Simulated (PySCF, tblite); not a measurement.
# H8N2OSi2: metal-cation adducts, part 3 of 4

tblite 0.8.0 and PySCF 2.14.0. Atoms count from 0.

### Step 16. Vibrational analysis with GFN2-xTB

Job settings and geometry (Å):

```
{"job": {"kind": "ir", "xc": "GFN2-xTB", "basis": "xTB"}, "charge": 1, "multiplicity": 1}
N     -0.954642     1.577822     0.900943
Si    -0.820259    -0.193281     0.888414
N     -1.800103    -0.441244    -0.569965
O      0.688119    -0.570027     0.542674
Si     2.024517    -0.423094    -0.424793
H     -0.171767     2.028319     1.362101
H     -1.786791     1.910730     1.375890
H     -1.233764    -0.887852     2.089409
H     -2.795501    -0.486004    -0.380369
H     -1.569407    -1.298619    -1.060068
H      2.095696    -1.692516    -1.138995
H      1.711280     0.713394    -1.322478
H      3.094493    -0.150907     0.523413
Ga    -1.274845     1.803906    -1.567169
```

Output:

```text
mode    cm-1     km/mol
  1      31.4      0.20
  2      54.0      2.36
  3      62.5      0.34
  4     101.3      6.00
  5     134.1      4.81
  6     148.7     26.07
  7     219.7      9.90
  8     238.6      0.88
  9     306.3      4.90
 10     340.8     70.64
 11     380.7     84.70
 12     535.6     50.43
 13     594.2     56.03
 14     599.2     34.68
 15     612.0    134.03
 16     654.2     78.56
 17     728.3    108.84
 18     737.9     69.49
 19     750.3     85.33
 20     758.2    283.06
 21     795.4    390.42
 22     829.8     29.52
 23     868.8     39.60
 24     877.8     41.06
 25     879.4    597.71
 26    1094.7    589.14
 27    1485.4    130.46
 28    1496.8     29.46
 29    2069.7    420.28
 30    2301.0    173.28
 31    2328.8    185.66
 32    2396.0    185.85
 33    3399.6     25.72
 34    3401.6     13.88
 35    3413.1      7.46
 36    3413.7     17.66
ZPE 233.511  H(298)-E 265.120  G(298)-E 137.233 kJ/mol  S 428.94 J/(mol K)
```

The strongest bands and the atoms that carry them (share of the mass-weighted mode):

```csv
cm⁻¹,km/mol,atoms
758,283.1,"H11 53 %, H10 20 %"
795,390.4,"H11 32 %, H10 28 %, H12 26 %"
879,597.7,"H5 28 %, H6 22 %, N0 13 %, H8 12 %"
1095,589.1,"O3 73 %, Si1 21 %"
2070,420.3,H11 97 %
2301,173.3,H10 97 %
2329,185.7,H12 96 %
2396,185.8,H7 97 %
```

### Step 17. Geometry optimisation at PBE0-D3(BJ)/def2-SVP

This step treats GaH8N2OSi2+, `N[SiH](N)O[SiH3].[Ga+]`.

Settings changed since step 16:

```diff
@@ -1,2 +1,2 @@
-{"job": {"kind": "ir", "xc": "GFN2-xTB", "basis": "xTB"}, "charge": 1, "multiplicity": 1}
+{"job": {"xc": "PBE0", "basis": "def2-SVP", "d3": "d3bj", "grid": 1, "kind": "geom"}, "charge": 1, "multiplicity": 1}
 N     -0.954642     1.577822     0.900943
```

Output:

```text
step   0  E = -2692.05185694  max force = 0.013264
step   1  E = -2692.05698066  max force = 0.006255
step   2  E = -2692.05715359  max force = 0.005444
step   3  E = -2692.05819252  max force = 0.002039
step   4  E = -2692.05809445  max force = 0.003612
step   5  E = -2692.05833708  max force = 0.000660
step   6  E = -2692.05837690  max force = 0.000474
step   7  E = -2692.05845945  max force = 0.000820
step   8  E = -2692.05830414  max force = 0.003735
step   9  E = -2692.05846101  max force = 0.001352
step  10  E = -2692.05849086  max force = 0.000804
step  11  E = -2692.05851349  max force = 0.000897
step  12  E = -2692.05854197  max force = 0.001046
step  13  E = -2692.05858786  max force = 0.001198
step  14  E = -2692.05865696  max force = 0.001340
step  15  E = -2692.05876617  max force = 0.001400
step  16  E = -2692.05891320  max force = 0.001466
step  17  E = -2692.05911988  max force = 0.001377
step  18  E = -2692.05945062  max force = 0.001690
step  19  E = -2692.05941188  max force = 0.002670
step  20  E = -2692.05950629  max force = 0.001547
step  21  E = -2692.05952754  max force = 0.001538
step  22  E = -2692.05953986  max force = 0.001532
step  23  E = -2692.05933674  max force = 0.001392
step  24  E = -2692.05934487  max force = 0.001820
step  25  E = -2692.05939979  max force = 0.001234
step  26  E = -2692.05944317  max force = 0.001308
step  27  E = -2692.05949709  max force = 0.001399
step  28  E = -2692.05954026  max force = 0.001442
step  29  E = -2692.05955811  max force = 0.001446
step  30  E = -2692.05957301  max force = 0.001496
step  31  E = -2692.05973715  max force = 0.001233
step  32  E = -2692.05998802  max force = 0.001136
step  33  E = -2692.06028838  max force = 0.001484
step  34  E = -2692.06061421  max force = 0.002554
step  35  E = -2692.06050142  max force = 0.003018
step  36  E = -2692.06070890  max force = 0.000686
step  37  E = -2692.06072418  max force = 0.000554
step  38  E = -2692.06077188  max force = 0.001645
step  39  E = -2692.06091057  max force = 0.004077
step  40  E = -2692.06062099  max force = 0.005341
step  41  E = -2692.06110721  max force = 0.003335
step  42  E = -2692.06119321  max force = 0.002176
step  43  E = -2692.06123088  max force = 0.002289
step  44  E = -2692.06130609  max force = 0.000294
step  45  E = -2692.06131198  max force = 0.000515
optimisation not converged
```

It took 14 min on 1 thread of Arm Neoverse N1, shared host; peak memory 0.8 GiB.

Relaxation path: (not every step is listed) (the energy doesn't fall at every step)

```csv
step,energy from step 0 (eV),largest force component (eV/Å)
0,0.0000,0.6821
1,-0.1394,0.3216
2,-0.1441,0.2799
3,-0.1724,0.1048
4,-0.1697,0.1857
5,-0.1763,0.0339
6,-0.1774,0.0244
7,-0.1797,0.0422
8,-0.1754,0.1921
11,-0.1811,0.0461
14,-0.1850,0.0689
17,-0.1976,0.0708
20,-0.2081,0.0795
23,-0.2035,0.0716
26,-0.2064,0.0673
29,-0.2096,0.0744
32,-0.2213,0.0584
35,-0.2352,0.1552
38,-0.2426,0.0846
40,-0.2385,0.2746
41,-0.2517,0.1715
42,-0.2541,0.1119
43,-0.2551,0.1177
44,-0.2571,0.0151
45,-0.2573,0.0265
```

Close pairs (by a distance rule), those that changed most:

```csv
bond,before (Å),after (Å),change (Å)
O3–Si4,1.656,1.697,+0.040
Si4–H12,1.455,1.487,+0.032
Si1–H7,1.448,1.479,+0.031
Si4–H10,1.458,1.486,+0.027
Si1–O3,1.593,1.612,+0.019
N2–H9,1.014,1.024,+0.010
N0–H5,1.014,1.023,+0.009
N2–H8,1.014,1.022,+0.008
```

The final coordinates are the input of the step that follows.

The optimisation stopped before it met its thresholds, so this geometry is not quite a stationary point, and what follows inherits that.

```csv
at the end point,value
point group (found at 0.08 Å tolerance),C1
"rotational constants (GHz, main isotopes)","4.686, 0.550, 0.532"
```

### Step 18. Single point (GaH₈N₂OSi₂+): B3LYP-D3(BJ)/def2-TZVP

Geometry: PBE0-D3(BJ)/def2-SVP.

Job settings and geometry (Å):

```
{"job": {"kind": "sp", "xc": "B3LYP", "basis": "def2-TZVP", "d3": "d3bj", "grid": 2}, "charge": 1, "multiplicity": 1}
N     -1.180063     1.515639     1.092243
Si    -0.714156    -0.112102     0.543129
N     -2.026208    -0.390311    -0.628762
O      0.703619    -0.068725    -0.223093
Si     2.353759    -0.406055    -0.429278
H     -0.586212     2.272200     0.742487
H     -1.250670     1.644757     2.103923
H     -0.867683    -1.058179     1.669324
H     -2.537914    -1.269206    -0.523441
H     -1.734153    -0.340253    -1.608621
H      2.467188    -1.797421    -0.937482
H      2.859116     0.585307    -1.411139
H      3.014696    -0.254109     0.894443
Ga    -3.294748     1.565078    -0.060481
```

Output:

```text
coarse grid: 55440 points
cycle   1  E = -2693.3732570458  dE =  4.387e-02  |g| = 1.175e+00  |ddm| = 2.730e+00
cycle   2  E = -2692.9345291566  dE =  4.387e-01  |g| = 1.953e+00  |ddm| = 1.576e+00
cycle   3  E = -2693.5574235257  dE = -6.229e-01  |g| = 2.492e-01  |ddm| = 1.144e+00
cycle   4  E = -2693.5676162443  dE = -1.019e-02  |g| = 8.406e-02  |ddm| = 1.657e-01
cycle   5  E = -2693.5683656919  dE = -7.494e-04  |g| = 2.311e-02  |ddm| = 5.204e-02
cycle   6  E = -2693.5684828139  dE = -1.171e-04  |g| = 7.904e-03  |ddm| = 2.082e-02
cycle   7  E = -2693.5684938670  dE = -1.105e-05  |g| = 1.539e-03  |ddm| = 4.882e-03
cycle   8  E = -2693.5684942066  dE = -3.396e-07  |g| = 2.854e-04  |ddm| = 1.137e-03
final grid: 113312 points
cycle   9  E = -2693.5684681569  dE = -7.267e-08  |g| = 2.833e-04  |ddm| = 2.363e-03
cycle  10  E = -2693.5684681498  dE =  7.116e-09  |g| = 3.485e-04  |ddm| = 4.707e-04
cycle  11  E = -2693.5684681748  dE = -2.500e-08  |g| = 6.008e-05  |ddm| = 2.330e-04
cycle  12  E = -2693.5684681756  dE = -7.981e-10  |g| = 8.503e-06  |ddm| = 4.506e-05
converged SCF energy = -2693.5684681756
```

Run time: 39 s. Hardware: 1 thread of Arm Neoverse N1, shared host; peak memory 0.9 GiB.

### Step 19. Optimising the geometry with GFN2-xTB

This step treats H8LiN2OSi2+, `N[SiH](N)O[SiH3].[Li+]`.

Job settings and geometry (Å):

```
{"job": {"kind": "relax", "xc": "GFN2-xTB", "basis": "xTB"}, "charge": 1, "multiplicity": 1}
N     -0.935500     1.596500     0.480700
Si    -0.829300    -0.087300     0.294700
N     -1.970000    -0.609700    -0.824600
O      0.607800    -0.666200    -0.338200
Si     2.241800    -0.546600    -0.119400
H     -0.997400     2.215100    -0.327800
H     -0.659300     2.088600     1.316700
H     -0.891500    -0.615500     1.717700
H     -2.956700    -0.378400    -0.708200
H     -1.867700    -1.474400    -1.325000
H      2.899600    -1.653300    -0.887300
H      2.727800     0.758500    -0.664300
H      2.621000    -0.632900     1.328900
Li     0.557100    -2.675100     0.093600
```

Output:

```text
step      E/eV     max force
  0    -475.59655    1.659
  1    -475.68802    1.108
  2    -475.74508    0.919
  3    -475.79100    0.755
  4    -475.85199    0.721
  5    -475.88598    0.452
  6    -475.90746    0.314
  7    -475.92089    0.346
  8    -475.93181    0.404
  9    -475.94942    0.453
 10    -475.97561    0.435
 11    -476.00963    0.514
 12    -476.04089    0.494
 13    -476.06526    0.384
 14    -476.08534    0.389
 15    -476.10001    0.376
 16    -476.11909    0.440
 17    -476.13623    0.423
 18    -476.14889    0.457
 19    -476.15824    0.321
 20    -476.16411    0.235
 21    -476.16881    0.239
 22    -476.17297    0.192
 23    -476.17637    0.156
 24    -476.17909    0.170
 25    -476.18280    0.161
 26    -476.18656    0.177
 27    -476.19054    0.151
 28    -476.19365    0.132
 29    -476.19572    0.111
 30    -476.19740    0.129
 31    -476.19975    0.142
 32    -476.20329    0.213
 33    -476.20753    0.216
 34    -476.21058    0.118
 35    -476.21213    0.093
 36    -476.21347    0.108
 37    -476.21572    0.192
 38    -476.21942    0.246
 39    -476.22309    0.254
 40    -476.22663    0.234
 41    -476.22916    0.109
 42    -476.23152    0.144
 43    -476.23404    0.180
 44    -476.23958    0.188
 45    -476.24518    0.293
 46    -476.24942    0.364
 47    -476.24307    0.908
 48    -476.25792    0.203
 49    -476.26226    0.174
 50    -476.27437    0.581
 51    -476.28441    0.245
 52    -476.29112    0.232
 53    -476.29756    0.564
 54    -476.30929    0.244
 55    -476.31619    0.229
 56    -476.33437    0.670
 57    -476.34200    0.322
 58    -476.34941    0.156
 59    -476.36114    0.596
 60    -476.37084    0.329
 61    -476.38610    0.401
 62    -476.41074    0.633
 63    -476.45086    0.945
 64    -476.46566    1.824
 65    -476.45392    1.177
 66    -476.51231    1.113
 67    -476.50982    1.738
 68    -476.55338    0.368
 69    -476.56671    0.360
 70    -476.59116    0.747
 71    -476.61816    0.354
 72    -476.64971    0.587
 73    -476.68414    0.538
 74    -476.72088    0.441
 75    -476.73577    0.300
 76    -476.74256    0.269
 77    -476.74595    0.263
 78    -476.75110    0.247
 79    -476.75530    0.215
 80    -476.75918    0.144
 81    -476.76145    0.089
 82    -476.76260    0.082
 83    -476.76325    0.053
 84    -476.76367    0.047
 85    -476.76404    0.044
 86    -476.76447    0.072
 87    -476.76502    0.087
 88    -476.76569    0.077
 89    -476.76636    0.053
 90    -476.76694    0.062
 91    -476.76743    0.058
 92    -476.76791    0.076
 93    -476.76847    0.084
 94    -476.76910    0.081
 95    -476.76971    0.069
 96    -476.77018    0.049
 97    -476.77058    0.060
 98    -476.77108    0.067
 99    -476.77190    0.098
100    -476.77275    0.089
101    -476.77336    0.049
102    -476.77362    0.068
103    -476.77381    0.037
104    -476.77400    0.035
105    -476.77423    0.037
106    -476.77446    0.039
107    -476.77472    0.035
108    -476.77499    0.057
109    -476.77527    0.038
110    -476.77556    0.080
111    -476.77582    0.045
112    -476.77606    0.038
113    -476.77618    0.028
114    -476.77639    0.029
115    -476.77656    0.037
116    -476.77682    0.047
117    -476.77719    0.048
118    -476.77774    0.057
119    -476.77834    0.049
120    -476.77881    0.046
121    -476.77913    0.053
122    -476.77945    0.121
123    -476.77990    0.090
124    -476.78068    0.088
125    -476.78300    0.111
126    -476.78350    0.079
127    -476.78409    0.045
128    -476.78437    0.075
129    -476.78464    0.066
130    -476.78555    0.062
131    -476.78611    0.071
132    -476.78717    0.061
133    -476.78780    0.041
134    -476.78808    0.089
135    -476.78828    0.061
136    -476.78842    0.039
137    -476.78855    0.033
138    -476.78880    0.053
139    -476.78917    0.065
140    -476.78960    0.069
141    -476.79006    0.044
142    -476.79031    0.034
143    -476.79041    0.025
144    -476.79046    0.020
145    -476.79050    0.017
146    -476.79055    0.015
147    -476.79065    0.026
148    -476.79079    0.035
149    -476.79098    0.030
150    -476.79111    0.024
151    -476.79117    0.013
152    -476.79119    0.011
153    -476.79121    0.012
154    -476.79124    0.014
155    -476.79129    0.022
156    -476.79140    0.036
157    -476.79163    0.057
158    -476.79207    0.091
159    -476.79267    0.104
160    -476.79324    0.112
161    -476.79284    0.116
162    -476.79376    0.052
163    -476.79391    0.053
164    -476.79432    0.074
165    -476.79480    0.077
166    -476.79567    0.065
167    -476.79659    0.091
168    -476.79735    0.094
169    -476.79796    0.040
170    -476.79807    0.063
171    -476.79827    0.033
172    -476.79838    0.028
173    -476.79862    0.026
174    -476.79880    0.035
175    -476.79900    0.041
176    -476.79931    0.032
177    -476.79967    0.041
178    -476.79997    0.062
179    -476.80017    0.067
180    -476.80025    0.055
181    -476.80039    0.045
182    -476.80051    0.024
183    -476.80057    0.023
184    -476.80070    0.022
185    -476.80076    0.012
186    -476.80081    0.014
187    -476.80084    0.013
188    -476.80087    0.016
189    -476.80089    0.013
190    -476.80090    0.010
191    -476.80092    0.006
```

Step by step: (not every step is listed)

```csv
step,energy from step 0 (eV),largest force (eV/Å)
0,0.0000,1.6592
1,-0.0915,1.1080
2,-0.1485,0.9188
3,-0.1945,0.7547
4,-0.2554,0.7210
5,-0.2894,0.4518
6,-0.3109,0.3142
7,-0.3243,0.3459
8,-0.3353,0.4039
25,-0.5863,0.1610
42,-0.6350,0.1442
59,-0.7646,0.5962
76,-1.1460,0.2689
93,-1.1719,0.0836
110,-1.1790,0.0795
127,-1.1875,0.0450
144,-1.1939,0.0197
161,-1.1963,0.1163
178,-1.2034,0.0623
186,-1.2043,0.0137
187,-1.2043,0.0135
188,-1.2043,0.0155
189,-1.2043,0.0133
190,-1.2044,0.0102
191,-1.2044,0.0064
```

Distances of close pairs at the start and the end, largest changes first:

```csv
bond,before (Å),after (Å),change (Å)
N2–Li13,3.390,2.058,-1.332
Si4–Li13,2.723,3.386,+0.663
Si1–Li13,2.943,2.630,-0.313
O3–Li13,2.055,1.919,-0.136
Si1–N2,1.681,1.764,+0.083
Si1–H7,1.519,1.454,-0.066
Si4–H12,1.500,1.456,-0.044
Si4–H10,1.499,1.457,-0.042
```

The end geometry stands in the next job.

### Step 20. Infrared spectrum with GFN2-xTB

Job settings and geometry (Å):

```
{"job": {"kind": "ir", "xc": "GFN2-xTB", "basis": "xTB"}, "charge": 1, "multiplicity": 1}
N     -0.714017     1.484447    -0.260408
Si    -0.631303    -0.087472     0.403186
N     -1.799538    -1.037062    -0.516309
O      0.719377    -0.800118    -0.244846
Si     2.273693    -0.574752     0.329716
H     -1.537845     2.044621    -0.112199
H      0.100248     2.075608    -0.205175
H     -0.688673    -0.325364     1.835963
H     -2.595571    -0.488568    -0.818646
H     -2.187306    -1.806898     0.017050
H      3.026521    -1.299447    -0.686167
H      2.503989     0.864659     0.353491
H      2.301456    -1.151004     1.666088
Li    -0.223352    -1.579296    -1.724203
```

Output:

```text
mode    cm-1     km/mol
  1      50.2      4.15
  2      76.8      6.86
  3     118.8      7.74
  4     155.3      1.80
  5     209.5      8.02
  6     231.7      0.91
  7     258.6     23.34
  8     274.5     26.18
  9     326.3     25.49
 10     348.9    113.59
 11     381.9    118.16
 12     567.5      6.55
 13     584.4     24.96
 14     593.6    186.07
 15     646.1     72.53
 16     654.4    182.89
 17     682.9    161.30
 18     728.8    196.83
 19     760.6     65.38
 20     772.4    170.75
 21     792.0    657.50
 22     812.1    200.92
 23     846.2    114.59
 24     858.0    106.68
 25     896.4    347.27
 26     953.2    252.87
 27    1496.2    118.18
 28    1509.8     83.80
 29    2302.5    117.82
 30    2305.8    345.67
 31    2324.2     14.95
 32    2336.6    437.62
 33    3413.6      1.98
 34    3441.0     11.46
 35    3473.2     24.37
 36    3500.9      8.02
ZPE 237.369  H(298)-E 267.199  G(298)-E 148.170 kJ/mol  S 399.22 J/(mol K)
```

The strongest bands and the atoms that carry them (share of the mass-weighted mode):

```csv
cm⁻¹,km/mol,atoms
594,186.1,"H6 37 %, H5 32 %, N0 17 %"
729,196.8,"H10 57 %, H12 20 %, H11 14 %"
792,657.5,"H10 25 %, H12 23 %, H11 22 %, Si4 13 %"
812,200.9,"H5 20 %, N2 19 %, Si1 16 %, H6 12 %"
896,347.3,"O3 51 %, Si1 12 %, H9 10 %"
953,252.9,"Si1 39 %, N0 38 %"
2306,345.7,"H11 48 %, H10 42 %"
2337,437.6,"H7 63 %, H12 31 %"
```

### Step 21. Optimising the geometry at PBE0-D3(BJ)/def2-SVP

This step treats H₈LiN₂OSi₂+, `N[SiH](N)O[SiH3].[Li+]`.

Settings changed since step 20:

```diff
@@ -1,2 +1,2 @@
-{"job": {"kind": "ir", "xc": "GFN2-xTB", "basis": "xTB"}, "charge": 1, "multiplicity": 1}
+{"job": {"xc": "PBE0", "basis": "def2-SVP", "d3": "d3bj", "grid": 1, "kind": "geom"}, "charge": 1, "multiplicity": 1}
 N     -0.714017     1.484447    -0.260408
```

Output:

```text
step   0  E = -775.23617403  max force = 0.019949
step   1  E = -775.24329294  max force = 0.007862
step   2  E = -775.24441302  max force = 0.003590
step   3  E = -775.24463408  max force = 0.005171
step   4  E = -775.24493445  max force = 0.001196
step   5  E = -775.24499253  max force = 0.000750
step   6  E = -775.24508257  max force = 0.001276
step   7  E = -775.24531738  max force = 0.001370
step   8  E = -775.24603770  max force = 0.003598
step   9  E = -775.24663240  max force = 0.002170
step  10  E = -775.24691951  max force = 0.002182
step  11  E = -775.24446898  max force = 0.007491
step  12  E = -775.24689546  max force = 0.002783
step  13  E = -775.24731263  max force = 0.001961
step  14  E = -775.24744353  max force = 0.000976
step  15  E = -775.24752502  max force = 0.000657
step  16  E = -775.24754377  max force = 0.000471
step  17  E = -775.24755037  max force = 0.000135
optimisation converged
```

It took 3.2 min on 1 thread of Arm Neoverse N1, shared host; peak memory 0.64 GiB.

The steps of the relaxation: (the energy doesn't fall at every step)

```csv
step,energy from step 0 (eV),largest force component (eV/Å)
0,0.0000,1.0258
1,-0.1937,0.4043
2,-0.2242,0.1846
3,-0.2302,0.2659
4,-0.2384,0.0615
5,-0.2400,0.0386
6,-0.2424,0.0656
7,-0.2488,0.0704
8,-0.2684,0.1850
9,-0.2846,0.1116
10,-0.2924,0.1122
11,-0.2257,0.3852
12,-0.2917,0.1431
13,-0.3031,0.1008
14,-0.3067,0.0502
15,-0.3089,0.0338
16,-0.3094,0.0242
17,-0.3096,0.0069
```

Distances of close pairs at the start and the end, largest changes first:

```csv
bond,before (Å),after (Å),change (Å)
O3–Si4,1.672,1.723,+0.050
Si1–O3,1.659,1.706,+0.047
O3–Li13,1.919,1.875,-0.044
N2–Li13,2.058,2.023,-0.035
Si4–H12,1.456,1.485,+0.030
Si4–H10,1.457,1.485,+0.028
Si4–H11,1.458,1.485,+0.027
Si1–H7,1.454,1.477,+0.024
```

The final coordinates are the input of the step that follows.

```csv
at the end point,value
point group (found at 0.08 Å tolerance),C1
"rotational constants (GHz, main isotopes)","3.835, 1.803, 1.349"
```

### Step 22. Single point (H₈LiN₂OSi₂+): B3LYP-D3(BJ)/def2-TZVP

Geometry: PBE0-D3(BJ)/def2-SVP.

Job settings and geometry (Å):

```
{"job": {"kind": "sp", "xc": "B3LYP", "basis": "def2-TZVP", "d3": "d3bj", "grid": 2}, "charge": 1, "multiplicity": 1}
N     -0.793680     1.437863     0.292209
Si    -0.800077    -0.249402     0.243542
N     -1.593701    -1.049830    -1.140624
O      0.760373    -0.823043    -0.138400
Si     2.248685    -0.383325     0.608984
H     -1.307007     1.955709     0.997298
H     -0.383043     2.045223    -0.408185
H     -1.305476    -0.823622     1.507244
H     -1.972263    -0.398164    -1.831635
H     -2.375106    -1.652661    -0.874348
H      3.206380    -1.432251     0.174105
H      2.638030     0.958580     0.105301
H      2.032806    -0.385525     2.078414
Li     0.193447    -1.897572    -1.566643
```

Output:

```text
coarse grid: 12496 points
cycle   1  E = -776.0727767681  dE =  5.814e-01  |g| = 1.007e+00  |ddm| = 2.662e+00
cycle   2  E = -775.6882757365  dE =  3.845e-01  |g| = 1.720e+00  |ddm| = 1.340e+00
cycle   3  E = -776.2453402943  dE = -5.571e-01  |g| = 1.887e-01  |ddm| = 9.602e-01
cycle   4  E = -776.2508608995  dE = -5.521e-03  |g| = 8.945e-02  |ddm| = 1.372e-01
cycle   5  E = -776.2523640681  dE = -1.503e-03  |g| = 1.376e-02  |ddm| = 4.914e-02
cycle   6  E = -776.2524026384  dE = -3.857e-05  |g| = 2.458e-03  |ddm| = 1.153e-02
cycle   7  E = -776.2524036922  dE = -1.054e-06  |g| = 1.183e-03  |ddm| = 2.258e-03
final grid: 110872 points
cycle   8  E = -776.2295545145  dE = -1.669e-04  |g| = 1.020e-02  |ddm| = 3.811e-02
cycle   9  E = -776.2295296989  dE =  2.482e-05  |g| = 1.531e-02  |ddm| = 1.307e-02
cycle  10  E = -776.2295741608  dE = -4.446e-05  |g| = 1.216e-03  |ddm| = 7.793e-03
cycle  11  E = -776.2295743227  dE = -1.618e-07  |g| = 7.516e-04  |ddm| = 8.929e-04
cycle  12  E = -776.2295744232  dE = -1.005e-07  |g| = 1.179e-04  |ddm| = 3.939e-04
cycle  13  E = -776.2295744258  dE = -2.568e-09  |g| = 3.083e-05  |ddm| = 8.745e-05
converged SCF energy = -776.2295744258
```

It took 23 s on 1 thread of Arm Neoverse N1, shared host; peak memory 0.71 GiB.

[end of part 3 of 4]
